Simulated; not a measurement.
input.yaml

```yaml
crystal:
  periodic: [false, false, false]
  atoms:
    - { symbol: B, position_ang: [0.0, 0.0, 0.0] }
    - { symbol: F, position_ang: [0.0, 0.0, 1.57] }
    - { symbol: H, position_ang: [1.0305, 0.0, -0.595] }
    - { symbol: H, position_ang: [-1.0305, 0.0, -0.595] }
    - { symbol: F, position_ang: [0.0, 0.0, 3.01] }
magnetization:
  spin_polarized: true
  initial_magnetization: 1
basis:
  gaussian: { orbitals: def2-SVP }
hamiltonian:
  xc: pbe0
relax:
  f_tol: 0.15
  max_steps: 25
  restrain:
    - { distance: [1, 4], at: 1.14, k: 30.0 }
    - { distance: [0, 1], at: 2.52, k: 30.0 }
output:
  orbitals: {}
```

Run as:

```bash
$ dft run input.yaml --threads 1 --pin off --max-ram 2048MiB --backend cpu --events-out ev --progress --plain --runs-dir out
```

Hardware: 1 thread of AMD EPYC 7R43 64-Core Processor (Zen 3) (shared host).

Problem. Roughly how long does this run take, and how much memory?

Solution. 11 s, with a peak of 0.13 GiB, for 6 ionic steps.
